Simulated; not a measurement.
# BPN (doublet): inputs that go wrong at distance B1–N2 = 3.604 Å

2 inputs are run for BPN (doublet) as typed; the log has to tell whether the result can be used and what must change.

Method: the settings change from run to run; program: unnamed code, Gaussian basis.

24 further runs of the same task are left out: 7 for a known fault of the program, 1 for a mislabelled method, 11 that didn't finish, 5 set aside as unsound or not needed.

## Step 1: The system

The geometry derives from a PBE0/def2-TZVP stationary point (not a proven minimum). One bond is set to the value named and the two fragments are kept rigid.

3 atoms, charge 0, spin multiplicity 2.

Atoms are counted from 1 here; the program's logs count them from 0.

Bond lengths: N2–P3 1.543 Å.

## Step 2: Attempt 1

in.yaml reads:

```yaml
crystal:
  periodic: [false, false, false]
  atoms:
    - {symbol: B, position_ang: [0.000000, -0.329846, 2.884419]}
    - {symbol: N, position_ang: [0.000000, 0.239574, -0.674313]}
    - {symbol: P, position_ang: [0.000000, 0.090272, -2.210105]}
basis:
  gaussian: {orbitals: cc-pVDZ}
magnetization: {spin_polarized: false, initial_magnetization: 1}
correlation: {method: sc_nevpt2, electrons: outside_noble_gas, active_space: {window: {electrons: 3, orbitals: 3}, places: [1, 2]}}
accuracy: high
scf: {lower_state_search: off}
```

Launch:

```console
> dft run in.yaml --threads 1 --pin off --events-out ev --progress --plain --max-ram 2393MiB
```

Log:

```text
Error: invalid value for `correlation.active_space`: name one of window, places and ras
```

It took 0.03 s on 1 thread of Arm Neoverse N1, shared host.

**Diagnosis.** The run was refused. The active space is defined twice. Fix: keep one definition.

## Step 3: Attempt 2

in.yaml reads:

```yaml
crystal:
  periodic: [false, false, false]
  atoms:
    - {symbol: B, position_ang: [0.000000, -0.329846, 2.884419]}
    - {symbol: N, position_ang: [0.000000, 0.239574, -0.674313]}
    - {symbol: P, position_ang: [0.000000, 0.090272, -2.210105]}
basis:
  gaussian: {orbitals: STO-3G}
magnetization: {spin_polarized: false, initial_magnetization: 1}
correlation: {active_space: {window: {electrons: 3, orbitals: 3}, states: [{multiplicity: 2, weights: [1, 1]}], root: 2}}
scf: {lower_state_search: off}
```

Launched as before.

Log:

```text
Error: the active space averages no state 2, counted from zero
```

Run time: 0.03 s. Hardware: 1 thread of Arm Neoverse N1, shared host.

What is wrong: The run was refused. The root asked for lies beyond the states averaged. Cure: average more states or name a lower root.

## Step 4: How the runs ended

```
attempt                level    ended                                               cause    time
      1  NEVPT2(3,3)/cc-pVDZ  refused                   the active space is defined twice  0.03 s
      2   CASSCF(3,3)/STO-3G  refused  the root asked for lies beyond the states averaged  0.03 s
```

2 refused.
